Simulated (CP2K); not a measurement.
# C3H4F2 (SMILES F/C=C\CF) at B3LYP/6-31G(d) (spherical functions)

Aim: the energy change on altering one bond length of C3H4F2 at B3LYP/6-31G* (spherical functions), from 2 runs. 

The results are computed with CP2K 2026.2.

4 further runs of the same task are left out: 1 that didn't finish, 3 set aside as unsound or not needed.

### 1 Starting point

C3H4F2: 9 atoms, total charge 0, spin state singlet. As SMILES, `F/C=C\CF`. Geometry: relaxed at PBE0-D4/def2-TZVP. This is one conformer, not always the lowest.

Bond lengths: F1–C2 1.336 Å, C2–C3 1.320 Å, C3–C4 1.485 Å, C4–F5 1.387 Å, C2–H6 1.084 Å, C3–H7 1.084 Å, C4–H8 1.095 Å, C4–H9 1.091 Å. Some angles: F1–C2–C3 122.6°, C2–C3–C4 124.9°, C3–C4–F5 109.9°, F1–C2–H6 112.2°, C3–C2–H6 125.2°, C2–C3–H7 117.2°, C4–C3–H7 117.9°, C3–C4–H8 111.0°, C3–C4–H9 111.5°, F5–C4–H8 107.0°.

### 2 A single-point energy at B3LYP/6-31G(d) (spherical functions)

File qs.inp:

```
&GLOBAL
 PROJECT qs
 RUN_TYPE ENERGY
 PRINT_LEVEL MEDIUM
&END
&FORCE_EVAL
 METHOD Quickstep
 &DFT
  BASIS_SET_FILE_NAME ./6_31gs.basis
  POTENTIAL_FILE_NAME POTENTIAL
  CHARGE 0
  MULTIPLICITY 1
  &QS
   METHOD GAPW
   EPS_DEFAULT 1.0E-10
  &END
  &MGRID
   CUTOFF 280
   REL_CUTOFF 50
   NGRIDS 4
  &END
  &POISSON
   PERIODIC NONE
   POISSON_SOLVER MULTIPOLE
  &END
  &SCF
   SCF_GUESS ATOMIC
   EPS_SCF 1.0E-07
   MAX_SCF 100
   ADDED_MOS 5
   &DIAGONALIZATION
    ALGORITHM STANDARD
   &END
   &MIXING
    METHOD DIRECT_P_MIXING
    ALPHA 0.4
   &END
  &END
  &XC
   &XC_FUNCTIONAL
    &HYB_GGA_XC_B3LYP
    &END
   &END
   &HF
    FRACTION 0.2
    &SCREENING
     EPS_SCHWARZ 1.0E-10
     SCREEN_ON_INITIAL_P F
    &END
    &INTERACTION_POTENTIAL
     POTENTIAL_TYPE COULOMB
    &END
    &MEMORY
     MAX_MEMORY 1050
    &END
   &END
  &END
  &PRINT
   &MOMENTS
    PERIODIC F
    REFERENCE COM
    MAX_MOMENT 1
   &END
   &MO ON
    ENERGIES T
    OCCUPATION_NUMBERS T
    NDIGITS 6
    &EACH
     QS_SCF 0
    &END
    ADD_LAST NUMERIC
   &END
   &LOWDIN ON
   &END
   &HIRSHFELD OFF
   &END
  &END
 &END
 &SUBSYS
  &CELL
   ABC [angstrom] 10.4 8.9 10.9
   PERIODIC NONE
  &END
  &COORD
   F      3.486050     5.218450     4.892900
   C      4.500550     4.438450     4.508300
   C      5.527250     4.166850     5.292800
   C      5.696850     4.677450     6.676500
   F      6.913950     5.333650     6.790800
   H      4.368450     4.063550     3.500200
   H      6.299750     3.520950     4.891500
   H      5.707150     3.855550     7.399800
   H      4.904750     5.379050     6.944000
  &END
  &KIND F
   BASIS_SET 6-31Gs
   POTENTIAL ALL
   LEBEDEV_GRID 194
   RADIAL_GRID 100
  &END
  &KIND C
   BASIS_SET 6-31Gs
   POTENTIAL ALL
   LEBEDEV_GRID 194
   RADIAL_GRID 100
  &END
  &KIND H
   BASIS_SET 6-31Gs
   POTENTIAL ALL
   LEBEDEV_GRID 194
   RADIAL_GRID 100
  &END
 &END
&END
```

Started as:

```
OMP_NUM_THREADS=1 cp2k.psmp -i qs.inp > qs.out 2>&1
```

Standard output:

```text
CP2K| version string:                                       CP2K version 2026.2
[...]
 GLOBAL| Method name                                                        CP2K
[...]
 GLOBAL| Run type                                                         ENERGY
[...]
 DFT| Spin restricted Kohn-Sham (RKS) calculation                            RKS
 DFT| Multiplicity                                                             1
[...]
 DFT| Charge                                                                   0
[...]
 FUNCTIONAL| HYB_GGA_XC_B3LYP:
[...]
 QS| Method:                                                                GAPW
[...]
 QS| Density cutoff [a.u.]:                                                140.0
[...]
 QS| Relative density cutoff [a.u.]:                                        25.0
[...]
                             - Atoms:                                          9
[...]
                             - Spherical basis functions:                     78
[...]
 Number of electrons:                                                         40
[...]
     1 P_Mix/Diag. 0.40E+00    2.6     0.52218285      -317.1671029094 -3.17E+02
[...]
    15 DIIS/Diag.  0.68E-07    1.0     0.00000004      -316.3559783397  0.00E+00
  *** SCF run converged in    15 steps ***
[...]
  Overlap energy of the core charge distribution:               0.00000998720297
  Self energy of the core charge distribution:               -302.10691506222759
  Core Hamiltonian energy:                                    -29.08294390410364
  Hartree energy:                                              77.07692991828505
  Exchange-correlation energy:                                -11.61139671830876
  Hartree-Fock Exchange energy:                                -7.42692585301679
[...]
                     Mulliken Population Analysis
 #  Atom  Element  Kind  Atomic population                           Net charge
       1     F        1          9.285077                             -0.285077
       2     C        2          5.820163                              0.179837
       3     C        2          6.191715                             -0.191715
       4     C        2          5.946529                              0.053471
       5     F        1          9.342294                             -0.342294
       6     H        3          0.855220                              0.144780
       7     H        3          0.844782                              0.155218
       8     H        3          0.862599                              0.137401
       9     H        3          0.851620                              0.148380
 # Total charge                             40.000000                  0.000000
[...]
  Dipole moment [Debye]
    X= -0.6737464E+00 Y= -0.1522163E+01 Z= -0.7417823E+00  Total=      1.8224036
 ENERGY| Total FORCE_EVAL ( QS ) energy [hartree]           -316.355978339677335
[...]
```

Run time: 18 s. Hardware: 1 thread of Arm Neoverse V2, shared host; peak memory 0.6 GiB.

### 3 The distorted shape at the same level

File calc.inp:

```
&GLOBAL
  PROJECT calc
  RUN_TYPE ENERGY
  PRINT_LEVEL MEDIUM
&END GLOBAL

&FORCE_EVAL
  METHOD QS
  &DFT
    BASIS_SET_FILE_NAME ./6_31gs.basis
    POTENTIAL_FILE_NAME POTENTIAL
    &QS
      METHOD GAPW
      EPS_DEFAULT 1.0E-10
    &END QS
    &MGRID
      CUTOFF 280
      REL_CUTOFF 50
      NGRIDS 4
    &END MGRID
    &POISSON
      PERIODIC NONE
      POISSON_SOLVER MULTIPOLE
    &END POISSON
    ! SCF settings
    &SCF
      SCF_GUESS ATOMIC
      EPS_SCF 1.0E-07
      MAX_SCF 40
      &OT
        MINIMIZER DIIS
        PRECONDITIONER FULL_ALL
      &END OT
      &OUTER_SCF
        EPS_SCF 1.0E-07
        MAX_SCF 10
      &END OUTER_SCF
    &END SCF
    ! functional
    &XC
      &XC_FUNCTIONAL
        &HYB_GGA_XC_B3LYP
        &END HYB_GGA_XC_B3LYP
      &END XC_FUNCTIONAL
      ! exact exchange
      &HF
        FRACTION 0.2
        &SCREENING
          EPS_SCHWARZ 1.0E-10
        &END SCREENING
        &MEMORY
          MAX_MEMORY 1050
        &END MEMORY
      &END HF
    &END XC
    &PRINT
      &MOMENTS
        PERIODIC F
        REFERENCE COM
        MAX_MOMENT 1
      &END MOMENTS
      &MO_CUBES
        NLUMO 3
        NHOMO -1
        WRITE_CUBE F
      &END MO_CUBES
      &LOWDIN ON
      &END LOWDIN
      &HIRSHFELD OFF
      &END HIRSHFELD
    &END PRINT
  &END DFT
  &SUBSYS
    ! vacuum box
    &CELL
      ABC 11.2 9.3 10.9
      PERIODIC NONE
    &END CELL
    &COORD
      F     -2.582881     1.320185    -0.456527
      C     -0.756800    -0.083800    -1.148800
      C      0.269900    -0.355400    -0.364300
      C      0.439500     0.155200     1.019400
      F      1.656600     0.811400     1.133700
      H     -0.888900    -0.458700    -2.156900
      H      1.042400    -1.001300    -0.765600
      H      0.449800    -0.666700     1.742700
      H     -0.352600     0.856800     1.286900
    &END COORD
    &TOPOLOGY
      &CENTER_COORDINATES
      &END CENTER_COORDINATES
    &END TOPOLOGY
    &KIND F
      BASIS_SET 6-31Gs
      POTENTIAL ALL
      LEBEDEV_GRID 194
      RADIAL_GRID 100
    &END KIND
    &KIND C
      BASIS_SET 6-31Gs
      POTENTIAL ALL
      LEBEDEV_GRID 194
      RADIAL_GRID 100
    &END KIND
    &KIND H
      BASIS_SET 6-31Gs
      POTENTIAL ALL
      LEBEDEV_GRID 194
      RADIAL_GRID 100
    &END KIND
  &END SUBSYS
&END FORCE_EVAL
```

Started as:

```
OMP_NUM_THREADS=1 cp2k.psmp -i calc.inp -o calc.out
```

Standard output (excerpt; [...] marks lines left out):

```text
CP2K| version string:                                       CP2K version 2026.2
[...]
 GLOBAL| Method name                                                        CP2K
[...]
 GLOBAL| Run type                                                         ENERGY
[...]
 DFT| Spin restricted Kohn-Sham (RKS) calculation                            RKS
 DFT| Multiplicity                                                             1
[...]
 DFT| Charge                                                                   0
[...]
 FUNCTIONAL| HYB_GGA_XC_B3LYP:
[...]
 QS| Method:                                                                GAPW
[...]
 QS| Density cutoff [a.u.]:                                                140.0
[...]
 QS| Relative density cutoff [a.u.]:                                        25.0
[...]
                             - Atoms:                                          9
[...]
                             - Spherical basis functions:                     78
[...]
 Number of electrons:                                                         40
[...]
     1 OT DIIS     0.15E+00    2.6     0.33291196      -300.4218996218 -3.00E+02
[...]
    23 OT DIIS     0.15E+00    1.2     0.00000010      -316.1881188947 -3.54E-11
  *** SCF run converged in    23 steps ***
[...]
  Overlap energy of the core charge distribution:               0.00000996893501
  Self energy of the core charge distribution:               -302.10691506222759
  Core Hamiltonian energy:                                    -29.62303313351638
  Hartree energy:                                              77.76491360651187
  Exchange-correlation energy:                                -11.50409806399501
  Hartree-Fock Exchange energy:                                -7.37564887025064
[...]
                     Mulliken Population Analysis
 #  Atom  Element  Kind  Atomic population                           Net charge
       1     F        1          9.333854                             -0.333854
       2     C        2          6.041171                             -0.041171
       3     C        2          6.144122                             -0.144122
       4     C        2          5.941115                              0.058885
[...]
  Dipole moment [Debye]
    X=  0.2652653E+01 Y= -0.3581099E+01 Z= -0.8821335E+00  Total=      4.5430163
[...]
 HOMO - LUMO gap [eV] :    3.510311
 ENERGY| Total FORCE_EVAL ( QS ) energy [hartree]           -316.188118894657862
[...]
```

Wall time 77 s (1 thread of Arm Neoverse V2, shared host); peak memory 0.67 GiB.

### 4 Summary of results

Level: B3LYP/6-31G* (spherical functions).

```
                                                         quantity          value
                                        first shape: total energy  -316.35598 Eh
                                       first shape: dipole moment         1.82 D
                                         first shape: HOMO energy       -7.23 eV
                                         first shape: LUMO energy        0.22 eV
                                       first shape: HOMO–LUMO gap        7.44 eV
                                    distorted shape: total energy  -316.18812 Eh
                                   distorted shape: dipole moment         4.54 D
                                     distorted shape: HOMO energy       -8.02 eV
                                     distorted shape: LUMO energy       -4.51 eV
                                   distorted shape: HOMO–LUMO gap        3.51 eV
energy change with the F1–C2 bond stretched from 1.336 to 2.405 Å       4.568 eV
```

In words: One bond (distorted shape) is far stretched, which a spin-restricted single reference describes badly; a broken-symmetry solution may lie lower. With the F1–C2 bond stretched from 1.336 to 2.405 Å the energy rises by 4.57 eV (105 kcal/mol). The first shape isn't relaxed at this level, so the change isn't measured from a minimum. A restricted reference can't describe the breaking bond well at this length.
